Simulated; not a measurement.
# Volume per atom (Å³) in related cells

A. Si (diamond, Fd-3m)
B. SiC (3C, zinc blende, F-43m)

Computed with an electronic-structure code (plane waves, PAW), the program's default PAW set. Each column's cells are at rest at that level; cells on a host keep its relaxed lattice. The structures are the rest points that the relaxations reached, not proven lowest.

| cell | PBE |
|---|---|
| A | 20.46 |
| B | 10.50 |

With PBE the value of A exceeds that of B by 9.96 Å³.

The program is a quantum-chemistry and plane-wave code.
